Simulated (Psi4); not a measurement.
**MgF2 (SMILES [F][Mg][F]): MP2/pcseg-2 (density fitting, density fitting for correlation, sweep point 3)**

Aim: the vertical electron affinity of MgF2 at MP2/pcseg-2 (density fitting, density fitting for correlation, sweep point 3), from 2 runs. 

The results are computed with Psi4 1.11.

2 further runs of the same task are left out: 2 that didn't finish.

## 1. Starting point

The species is MgF2 (3 atoms), meant as a singlet with charge 0. SMILES: `[F][Mg][F]`. Geometry: relaxed at PBE0-D4/def2-TZVP.

Bond lengths: F1–Mg2 1.746 Å, Mg2–F3 1.746 Å. Angles: F1–Mg2–F3 180.0°.

## 2. A single-point energy at MP2/pcseg-2 (density fitting, density fitting for correlation, sweep point 3)

File input.dat:

```
memory 1600 mb

molecule {
  F     -1.414800     0.734800    -0.700800
  Mg    -0.003600    -0.021600    -0.004400
  F      1.407500    -0.778000     0.691900
  symmetry c1
}

set basis pcseg-2
set puream true
set scf_type df
set num_frozen_docc 3

result = energy('mp2')
print_variables()
```

Run with:

```
psi4 -i input.dat -o output.dat -n 1
```

output.dat:

```text
[...]
  Running in c1 symmetry.
[...]
  Nuclear repulsion =   77.741575511207913
[...]
  Multiplicity = 1
[...]
  Nalpha       = 15
  Nbeta        = 15
[...]
    Number of basis functions: 79
[...]
   @DF-RHF iter   1:  -398.55094136156004   -1.19652e+00   8.20794e-03 ADIIS/DIIS
[...]
   @DF-RHF iter  10:  -398.69302053909428   -4.32010e-12   4.99713e-09 DIIS
[...]
    Orbital Energies [Eh]
    ---------------------
    Doubly Occupied:
       1A    -49.010915     2A    -26.193268     3A    -26.193255
       4A     -3.796427     5A     -2.321090     6A     -2.321090
       7A     -2.319582     8A     -1.476519     9A     -1.470123
      10A     -0.606355    11A     -0.585426    12A     -0.570197
      13A     -0.570197    14A     -0.569180    15A     -0.569180
[...]
  @DF-RHF Final Energy:  -398.69302053909428
   => Energetics <=
    Nuclear Repulsion Energy =             77.7415755112079125
    One-Electron Energy =                -715.7235816877687284
    Two-Electron Energy =                 239.2889856374665669
    Total Energy =                       -398.6930205390942774
[...]
 Multipole Moments:
 ------------------------------------------------------------------------------------
     Multipole            Electronic (a.u.)      Nuclear  (a.u.)        Total (a.u.)
 ------------------------------------------------------------------------------------
 L = 1.  Multiply by 2.5417464519 to convert [e a0] to [Debye]
 Dipole X            :          0.0000533            0.0000175            0.0000707
 Dipole Y            :          0.0000637            0.0000209            0.0000846
 Dipole Z            :          0.0001539            0.0000446            0.0001985
 Magnitude           :                                                    0.0002270
[...]
```

It took 2.4 s on 1 thread of Intel Xeon Platinum 8488C (Sapphire Rapids), shared host; peak memory 0.21 GiB.

## 3. The doublet anion

File job.in:

```
memory 1.6 GB

molecule {
  -1 2
  F     -1.414800     0.734800    -0.700800
  Mg    -0.003600    -0.021600    -0.004400
  F      1.407500    -0.778000     0.691900
  units angstrom
  symmetry c1
}

set basis pcseg-2
set reference uhf
set puream true
set scf_type df
set num_frozen_docc 3
set maxiter 150

e_tot = energy("mp2")
print_variables()
```

Run with:

```
psi4 -n 1 job.in job.out
```

job.out:

```text
[...]
  Running in c1 symmetry.
[...]
  Nuclear repulsion =   77.741575511207913
[...]
  Multiplicity = 2
[...]
  Nalpha       = 16
  Nbeta        = 15
[...]
    Number of basis functions: 79
[...]
   @DF-UHF iter   1:  -398.51904955376006   -1.16463e+00   8.49634e-03 ADIIS/DIIS
[...]
   @DF-UHF iter  12:  -398.67775429559777   -4.83169e-12   6.07535e-09 DIIS
[...]
   @S^2 Observed:                7.521830359E-01
[...]
    Orbital Energies [Eh]
    ---------------------
    Alpha Occupied:
       1A    -48.757028     2A    -25.983648     3A    -25.983637
       4A     -3.545683     5A     -2.068405     6A     -2.066987
       7A     -2.066987     8A     -1.270280     9A     -1.263934
      10A     -0.403969    11A     -0.384395    12A     -0.361075
      13A     -0.361075    14A     -0.358283    15A     -0.358283
      16A      0.011543
    Alpha Virtual:
      17A      0.232143    18A      0.232143    19A      0.323955
      20A      0.432547    21A      0.599678    22A      0.599678
      23A      0.808235    24A      0.808235    25A      0.820459
[...]
  @DF-UHF Final Energy:  -398.67775429559777
   => Energetics <=
    Nuclear Repulsion Energy =             77.7415755112079125
    One-Electron Energy =                -722.3966219684988346
    Two-Electron Energy =                 245.9772921616931853
    Total Energy =                       -398.6777542955977651
  UHF NO Occupations:
  HONO-2 :   14  A 1.9995508
  HONO-1 :   15  A 1.9995508
[...]
 Multipole Moments:
 ------------------------------------------------------------------------------------
     Multipole            Electronic (a.u.)      Nuclear  (a.u.)        Total (a.u.)
 ------------------------------------------------------------------------------------
 L = 1.  Multiply by 2.5417464519 to convert [e a0] to [Debye]
 Dipole X            :         -0.0001582            0.0000175           -0.0001408
 Dipole Y            :         -0.0001894            0.0000209           -0.0001685
 Dipole Z            :          0.0000910            0.0000446            0.0001356
 Magnitude           :                                                    0.0002581
[...]
```

It took 2.4 s on 1 thread of Intel Xeon Platinum 8488C (Sapphire Rapids), shared host; peak memory 0.21 GiB.

## 4. Summary of results

Level: MP2/pcseg-2 (density fitting, density fitting for correlation, sweep point 3), 3 core orbitals frozen.

| quantity | value |
| --- | --- |
| singlet MgF2: total energy | -399.24668 Eh |
| singlet MgF2: HOMO energy (Hartree–Fock orbitals) | -15.49 eV |
| singlet MgF2: LUMO energy (Hartree–Fock orbitals) | 0.51 eV |
| singlet MgF2: HOMO–LUMO gap (Hartree–Fock orbitals) | 16.00 eV |
| singlet MgF2: correlation energy (3 core orbitals frozen) | -553.7 mEh |
| doublet anion: total energy | -399.24014 Eh |
| doublet anion: HOMO energy (Hartree–Fock orbitals) (highest over α and β) | 0.31 eV |
| doublet anion: LUMO energy (Hartree–Fock orbitals) (lowest over α and β) | 5.96 eV |
| doublet anion: correlation energy (3 core orbitals frozen) | -562.4 mEh |
| doublet anion: ⟨S²⟩ of the reference determinant | 0.752 |
| vertical electron affinity (to the doublet anion) | -0.178 eV |

What this shows: The anion lies 0.18 eV (17.2 kJ/mol) above the neutral: the electron isn't bound at this level, and such a value depends on the basis. Without diffuse functions anions come out too high. The HOMO (doublet anion) lies at positive energy, 0.31 eV: the electron is unbound at this level or held by a compact basis; values depend on the basis.
